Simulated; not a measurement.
# One shape, several levels: doublet C2H6Si+

Aim: a comparison of 6 runs (UHF/6-311+G**, UB2PLYP/6-311+G**, UB3LYP/6-311+G**, UPBE/6-311+G**, UMP2/6-311+G**, UCCSD(T)/6-311+G**) of doublet C2H6Si+. 

The calculation is run with an electronic-structure code.

51 further runs of the same task are left out: 51 set aside as unsound or not needed.

## (1) The structure to begin with

C2H6Si+: 9 atoms, total charge +1, spin state doublet. SMILES of the parent species: `C=C[SiH3]`. The shape is that of a PBE0-D4/def2-TZVP optimisation. That shape belongs to the parent species and isn't relaxed for this state.

Bond lengths: C1–C2 1.330 Å, C2–Si3 1.859 Å, C1–H4 1.087 Å, C1–H5 1.087 Å, C2–H6 1.089 Å, Si3–H7 1.488 Å, Si3–H8 1.487 Å, Si3–H9 1.488 Å. Some angles: C1–C2–Si3 123.1°, C1–C2–H6 118.1°, Si3–C2–H6 118.8°, C2–C1–H4 121.7°, C2–C1–H5 122.2°, C2–Si3–H7 110.8°, C2–Si3–H8 109.0°, C2–Si3–H9 110.8°, H4–C1–H5 116.1°, H7–Si3–H8 109.3°.

## (2) A single-point energy at UHF/6-311+G(d,p) (run 1)

Input file job.yaml:

```yaml
crystal:
  periodic: [false, false, false]
  atoms:
    - {symbol: C, position_ang: [-0.713700, 0.870200, -1.048300]}
    - {symbol: C, position_ang: [-0.071300, 0.712500, 0.105600]}
    - {symbol: Si, position_ang: [0.560600, -0.932000, 0.700100]}
    - {symbol: H, position_ang: [-0.905700, 0.033000, -1.713900]}
    - {symbol: H, position_ang: [-1.076700, 1.838600, -1.381500]}
    - {symbol: H, position_ang: [0.089400, 1.592000, 0.727600]}
    - {symbol: H, position_ang: [2.035800, -0.893900, 0.893800]}
    - {symbol: H, position_ang: [0.223400, -1.972400, -0.307300]}
    - {symbol: H, position_ang: [-0.053200, -1.294300, 2.006700]}
basis:
  gaussian:
    orbitals: 6-311+G_st__st_-spherical.json
total_charge: 1
magnetization:
  spin_polarized: true
  initial_magnetization: 1
hamiltonian:
  xc: hf
accuracy: high
output:
  orbitals: {seedname: orbitals}
```

The basis set 6-311+G** is read from a file made from the Basis Set Exchange's data (not shown).

Command:

```
dft run job.yaml --threads 1 --pin off --max-ram 3480MiB --events-out events.jsonl --progress --plain --runs-dir runs
```

Standard output:

```text
Warning: RAYON_NUM_THREADS=1 ignored (pool sized by the plan → 1); use --threads N
Functional definition: HF
  name "HF"
  exchange = exact_x
  correlation = 0
2118 factors; integrals over basis functions are off by at most 8.2e-9 eV
mean field evaluation 1: about -10001.5757 eV, gradient 3.1e1 eV
mean field evaluation 2: about -10001.5844 eV, gradient 3.1e1 eV
mean field evaluation 4: about -10008.4139 eV, gradient 4.2e0 eV
mean field evaluation 8: about -10009.1884 eV, gradient 4.3e-1 eV
mean field evaluation 16: about -10009.1942 eV, gradient 2.7e-8 eV
mean field evaluation 32: about -10003.3965 eV, gradient 1.3e1 eV
mean field -10009.19418567 eV, -367.8311018477 hartree, gradient 2.7e-8 eV, S^2 0.755169; 1 other end points of the search recorded, 0 dependent functions left out
reference -10009.19418567 eV, -367.8311018477 hartree; 16, 15 occupied and 94, 95 virtual orbitals, 2118 factors
Total energy: -10009.19418567 eV, -367.8311018477 hartree
```

Wall time 3.9 s (1 thread of Intel Xeon 6975P-C (Granite Rapids), shared host); peak memory 0.36 GiB.

## (3) A single-point energy at UB2PLYP/6-311+G(d,p) (run 2)

Input file run.yaml:

```yaml
crystal:
  periodic: [false, false, false]
  atoms:
    - {symbol: C, position_ang: [-0.713700, 0.870200, -1.048300]}
    - {symbol: C, position_ang: [-0.071300, 0.712500, 0.105600]}
    - {symbol: Si, position_ang: [0.560600, -0.932000, 0.700100]}
    - {symbol: H, position_ang: [-0.905700, 0.033000, -1.713900]}
    - {symbol: H, position_ang: [-1.076700, 1.838600, -1.381500]}
    - {symbol: H, position_ang: [0.089400, 1.592000, 0.727600]}
    - {symbol: H, position_ang: [2.035800, -0.893900, 0.893800]}
    - {symbol: H, position_ang: [0.223400, -1.972400, -0.307300]}
    - {symbol: H, position_ang: [-0.053200, -1.294300, 2.006700]}
basis:
  gaussian:
    orbitals: 6-311+G_st__st_-spherical.json
total_charge: 1
magnetization:
  spin_polarized: true
  initial_magnetization: 1
hamiltonian:
  xc: {name: B2PLYP}
correlation:
  frozen_orbitals: {C: 1, H: 0, Si: 5}
accuracy: high
output: {orbitals: {seedname: orbitals}}
```

The basis set 6-311+G** is read from a file made from the Basis Set Exchange's data (not shown).

Command:

```
dft run run.yaml --threads 1 --pin off --max-ram 3480MiB --events-out events.jsonl --progress --plain --runs-dir runs
```

Standard output:

```text
Warning: RAYON_NUM_THREADS=1 ignored (pool sized by the plan → 1); use --threads N
Functional definition: B2PLYP
  name "B2PLYP"
  parameter a = 0.53
  parameter c = 0.27
  exchange = (1 - a)*b88_x + a*exact_x
  correlation = (1 - c)*lyp_c + c*(mp2_os + mp2_ss)
2118 factors; integrals over basis functions are off by at most 8.2e-9 eV
mean field evaluation 1: about -10018.5464 eV, gradient 4.3e1 eV
mean field evaluation 2: about -10018.6179 eV, gradient 4.3e1 eV
mean field evaluation 4: about -10029.6607 eV, gradient 3.6e0 eV
mean field evaluation 8: about -10029.9909 eV, gradient 6.0e-1 eV
mean field evaluation 16: about -10029.9996 eV, gradient 1.6e-3 eV
mean field evaluation 32: about -10029.9996 eV, gradient 8.7e-8 eV
mean field -10029.99956716 eV, -368.5956855153 hartree, gradient 8.7e-8 eV, S^2 0.754460; 4 other end points of the search recorded, 0 dependent functions left out
7 core orbitals not correlated: weight in the atoms' cores, before any rotation towards them, 1.000 or more for the frozen orbitals, at most 0.000 for the correlated occupied ones
reference -10029.99960105 eV, -368.5956867608 hartree; 9, 8 occupied and 94, 95 virtual orbitals, 2118 factors
second order -11.42311775 eV of doubles, -0.00000000 eV of singles
Total energy: -10033.08384285 eV, -368.7090305561 hartree
```

It took 14 s on 1 thread of Intel Xeon 6975P-C (Granite Rapids), shared host; peak memory 0.58 GiB.

Run 3 isn't shown in full; the table further down has it.

## (4) A single-point energy at UPBE/6-311+G(d,p) (run 4)

Input file input.yaml:

```yaml
crystal:
  periodic: [false, false, false]
  atoms:
    - {symbol: C, position_ang: [-0.713700, 0.870200, -1.048300]}
    - {symbol: C, position_ang: [-0.071300, 0.712500, 0.105600]}
    - {symbol: Si, position_ang: [0.560600, -0.932000, 0.700100]}
    - {symbol: H, position_ang: [-0.905700, 0.033000, -1.713900]}
    - {symbol: H, position_ang: [-1.076700, 1.838600, -1.381500]}
    - {symbol: H, position_ang: [0.089400, 1.592000, 0.727600]}
    - {symbol: H, position_ang: [2.035800, -0.893900, 0.893800]}
    - {symbol: H, position_ang: [0.223400, -1.972400, -0.307300]}
    - {symbol: H, position_ang: [-0.053200, -1.294300, 2.006700]}
basis:
  gaussian:
    orbitals: 6-311+G_st__st_-spherical.json
output: {orbitals: {seedname: orbitals}}
magnetization:
  spin_polarized: true
  initial_magnetization: 1
hamiltonian:
  xc: pbe
accuracy: high
total_charge: 1
```

The basis set 6-311+G** is read from a file made from the Basis Set Exchange's data (not shown).

Command:

```
dft run input.yaml --threads 1 --pin off --max-ram 3480MiB --events-out events.jsonl --progress --plain --runs-dir runs
```

Standard output:

```text
Warning: RAYON_NUM_THREADS=1 ignored (pool sized by the plan → 1); use --threads N
Functional definition: PBE
  name "PBE"
  parameter kappa = 0.804
  parameter beta = 0.06672455060314922
  exchange = pbe_x(kappa = kappa, mu = beta*pi^2/3)
  correlation = pbe_c(beta = beta)
2118 factors; integrals over basis functions are off by at most 8.2e-9 eV
mean field evaluation 1: about -10011.1839 eV, gradient 6.1e1 eV
mean field evaluation 2: about -9859.8425 eV, gradient 1.3e2 eV
mean field evaluation 4: about -10027.7050 eV, gradient 2.3e1 eV
mean field evaluation 8: about -10031.9350 eV, gradient 3.0e-1 eV
mean field evaluation 16: about -10031.9309 eV, gradient 2.7e-4 eV
mean field evaluation 32: about -10031.8088 eV, gradient 1.3e0 eV
mean field -10031.93088658 eV, -368.6666601947 hartree, gradient 6.8e-8 eV, S^2 0.753060; 5 other end points of the search recorded, 0 dependent functions left out
reference -10031.93089439 eV, -368.6666604817 hartree; 16, 15 occupied and 94, 95 virtual orbitals, 2118 factors
Total energy: -10031.93089439 eV, -368.6666604817 hartree
```

Wall time 8.4 s (1 thread of Intel Xeon 6975P-C (Granite Rapids), shared host); peak memory 0.39 GiB.

Run 5 isn't shown in full; the table further down has it.

## (5) A single-point energy at UCCSD(T)/6-311+G(d,p) (run 6)

Changes to job.yaml since step 2:

```diff
@@ -19,6 +19,7 @@
   initial_magnetization: 1
-hamiltonian:
-  xc: hf
+correlation:
+  method: ccsd_t
+  frozen_orbitals: {C: 1, H: 0, Si: 5}
 accuracy: high
-output:
-  orbitals: {seedname: orbitals}
+scf:
+  omitted_lower_state_checks: [cluster_reference, increment]
```

The basis set 6-311+G** is read from a file made from the Basis Set Exchange's data (not shown).

Command:

```
dft run job.yaml --threads 1 --pin off --max-ram 3480MiB --events-out events.jsonl --progress --plain --runs-dir runs
```

Standard output:

```text
Warning: RAYON_NUM_THREADS=1 ignored (pool sized by the plan → 1); use --threads N
[... 13 lines left out ...]
7 core orbitals not correlated: weight in the atoms' cores, before any rotation towards them, 1.000 or more for the frozen orbitals, at most 0.000 for the correlated occupied ones
[... 33 lines left out ...]
Total energy: -10020.09543899 eV, -368.2317155182 hartree
Checks for a lower state left out: cluster_reference, increment
```

Run time: 53 s. Hardware: 1 thread of Intel Xeon 6975P-C (Granite Rapids), shared host; peak memory 1.9 GiB.

## (6) The series

```csv
run,level,frozen core orbitals,energy (Eh),HOMO energy (eV),LUMO energy (eV),⟨S²⟩,wall time
1,UHF/6-311+G**,–,-367.831102,-17.81,-7.61,0.755,3.9 s
2,UB2PLYP/6-311+G**,7,-368.709031,-15.99,-10.74,0.754,14 s
3,UB3LYP/6-311+G**,–,-368.962983,-14.79,-12.57,0.755,10 s
4,UPBE/6-311+G**,–,-368.666660,-13.81,-13.16,0.753,8.4 s
5,UMP2/6-311+G**,7,-368.166045,–,–,0.755,3.9 s
6,UCCSD(T)/6-311+G**,7,-368.231716,–,–,0.755,53 s
```

## (7) Outcome

| quantity | value |
| --- | --- |
| run 6: total energy | -368.23172 Eh |
| run 6: correlation energy (7 core orbitals frozen) | -400.6 mEh |
| run 6: (T) correction | -11.42 mEh |
| run 6: ⟨S²⟩ of the reference determinant | 0.755 |
| run 6: T1 diagnostic | 0.027 |

Below the UHF energy at the same shape and in the same basis (6-311+G**): UMP2 -334.9 mEh; UCCSD(T) -400.6 mEh. Totals of different functionals can't be ranked against each other. All runs together took 93 s, the longest 53 s.
